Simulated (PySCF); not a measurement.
# What binds to aluminium trichloride, and how strongly

Gas-phase complexes of aluminium trichloride, each in one structure from a short search with a few starts, optimised by PBE0-D3(BJ)/def2-SVPD; other ways of binding may lie lower. Energies in kcal/mol, wB97M-D3(BJ)/def2-SVPD, counterpoise-corrected (PySCF): interaction is complex less parts frozen as they stand in it, binding adds what it costs to deform them. Contacts are written partner···aluminium trichloride; electrostatic, Pauli and orbital are terms of the uncorrected same energy, whose rest is dispersion or correlation.

Frequency runs check only 6 of the 9 structures; an imaginary mode is left, so that the point isn't a minimum, in the complex with ethylene (50i cm⁻¹), the complex with acetylene (38i cm⁻¹).

(1) Order these partners of aluminium trichloride by binding energy, strongest first: dimethyl ether, phosphine, ethylene, acetylene, methylamine, dinitrogen, carbon monoxide, cyanide, dimethyl sulfide.

## Answers

(1) cyanide (-82.9), methylamine (-44.5), dimethyl ether (-34.8), dimethyl sulfide (-30.6), phosphine (-20.2), ethylene (-14.2), acetylene (-13.5), carbon monoxide (-12.1), dinitrogen (-6.6).
```
         partner  contact  distance (Å)  binding  interaction  electrostatic  Pauli  orbital
         cyanide   N···Al          1.86    -82.9       -102.6         -134.4   96.2    -68.9
     methylamine   N···Al          1.99    -44.5        -52.1          -85.2   79.3    -44.8
  dimethyl ether   O···Al          1.93    -34.8        -43.4          -66.7   66.4    -41.6
dimethyl sulfide   S···Al          2.39    -30.6        -38.0          -57.8   64.0    -42.3
       phosphine   P···Al          2.47    -20.2        -28.1          -46.3   56.8    -38.2
        ethylene   C···Al          2.47    -14.2        -20.4          -31.3   42.6    -30.3
       acetylene   C···Al          2.42    -13.5        -19.3          -32.8   44.2    -29.5
 carbon monoxide   C···Al          2.17    -12.1        -15.1          -34.8   50.9    -30.4
      dinitrogen   N···Al          2.20     -6.6         -8.5          -21.1   32.3    -19.9
```

Timing: 15 timed runs behind this (inputs of 6 to 13 atoms) took 27 s to 16 min of wall time each (median 58 s), on one thread of various Arm Neoverse and Intel Xeon processors. The hosts were shared with other jobs, which can slow a run.
